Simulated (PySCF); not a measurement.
Ranking problems on computed properties.

Species are written as SMILES; each is one conformer at its optimised geometry, gas phase, non-relativistic unless stated; the electronic structure was computed with PySCF and density fitting.

The conformers computed, where there is a choice (atom-mapped SMILES and torsion angles):
- `[CH3:1][P:2]([SiH3:3])[C:4]([F:5])([F:6])[F:7]`: C1–P2–C4–F5 171°
- `[CH3:1][S:2][c:3]1[cH:4][n:5][n:6]([CH3:7])[n:8]1`: C1–S2–C3–C4 -179°
- `[CH2:1]=[CH:2][CH2:3][Si@@H:4]1[CH2:5][C:6]([C:7]#[N:8])=[N:9]1`: C1–C2–C3–Si4 -106°, C2–C3–Si4–C5 40°
- `[CH3:1][N:2]([CH3:3])[c+:4]1[cH:5][cH:6]1`: C1–N2–C4–C5 0°
- `[CH3:1][N:2]([CH3:3])[c:4]1[cH:5][n:6][n:7][s:8]1`: C1–N2–C4–C5 -17°
- `[CH3:1][S:2][c:3]1[n:4][n:5][cH:6][n:7]1[CH3:8]`: C1–S2–C3–N4 0°

Problem. Rank by dipole moment, highest first (PBE0/def2-SVPD at GFN2-xTB geometries).
A. `CC1=CC=C[P@H]1=S`
B. `CN(C)C#N`
C. `C1=CCNC1`
D. `CP([SiH3])C(F)(F)F`

Solution. B (5.00 D), A (4.55 D), D (2.51 D), C (1.21 D).

Problem. Give the two extremes of that set in atomic units.

Solution. `C1=CCNC1`: 0.48 au; `CN(C)C#N`: 1.97 au.

Problem. Rank by HOMO energy, highest first (PBE0/def2-SVPD at GFN2-xTB geometries).
A. `C=CC[Si@@H]1CC(C#N)=N1`
B. `CSC1=NN(C)N=C1`
C. `CP([SiH3])C(F)(F)F`
D. `Fc1ncsn1`
E. `C(C(C)C)#N`
F. `CC1=CSC(C)=P1`

Solution. B (-6.22 eV), F (-6.63 eV), C (-7.50 eV), A (-7.65 eV), D (-8.25 eV), E (-9.32 eV).

Problem. By how much do the two ends of that ranking differ?

Solution. By 3.10 eV, between `CSc1cnn(C)n1` and `CC(C)C#N`.

Problem. Rank by static isotropic polarisability, lowest first (PBE0/def2-SVPD at GFN2-xTB geometries).
A. `CC1=CSC(C)=P1`
B. `S=[PH]1C=CCC=C1`
C. `[SiH3]c1ccpcc1`
D. `Fc1ncsn1`

Solution. D (51.3 au), A (101.6 au), B (103.1 au), C (109.5 au).

Problem. Rank by lowest triplet excitation (Tamm–Dancoff), highest first (TDA PBE0/def2-SVPD at GFN2-xTB geometries).
A. `Cc1csc(C)p1`
B. `CP([SiH3])C(F)(F)F`
C. `[SiH3]C1=CC=PC=C1`
D. `CN(C)[C+]1C=C1`

Solution. B (5.02 eV), D (4.51 eV), C (3.15 eV), A (2.99 eV).

Problem. Give the two extremes of that set in kJ/mol.

Solution. `Cc1csc(C)p1`: 289 kJ/mol; `CP([SiH3])C(F)(F)F`: 484 kJ/mol.

Problem. Rank by lowest singlet excitation, highest first (TDDFT PBE0/def2-SVPD at GFN2-xTB geometries).
A. `C1CNCC=1`
B. `CP([SiH3])C(F)(F)F`
C. `C1=CC=C([P@@H]1=S)C`
D. `CN(C)C1=CN=NS1`
E. `CSC1=NN(C)N=C1`
F. `N#CC(C)C`
G. `CN(C)C#N`
H. `Cc1csc(C)p1`

Solution. F (7.87 eV), G (6.09 eV), B (5.96 eV), A (5.64 eV), E (5.21 eV), H (4.82 eV), D (4.37 eV), C (3.26 eV).

Problem. By how much do the two ends of that ranking differ?

Solution. By 4.61 eV, between `CC(C)C#N` and `CC1=CC=C[P@H]1=S`.

Problem. Rank by HOMO–LUMO gap, lowest first (PBE0/def2-SVPD at GFN2-xTB geometries).
A. `CN(C)[c+]1cc1`
B. `CC(C)C#N`
C. `C1=CCNC1`
D. `CSc1cnn(C)n1`
E. `CC1=CC=C[P@H]1=S`
F. `CN(C)c1cnns1`
G. `CSc1nncn1C`

Solution. E (4.47 eV), F (5.53 eV), D (6.05 eV), G (6.64 eV), A (6.83 eV), C (6.98 eV), B (9.62 eV).

Problem. By how much do the two ends of that ranking differ?

Solution. By 5.15 eV, between `CC(C)C#N` and `CC1=CC=C[P@H]1=S`.

Run times: 13 timed runs behind this (TDDFT PBE0/def2-SVPD; inputs of 7 to 17 atoms) took 12 s to 2.7 min of wall time each (median 46 s), on one thread of various Arm Neoverse and Intel Xeon processors (where recorded). Some hosts were shared, so the times are rough.
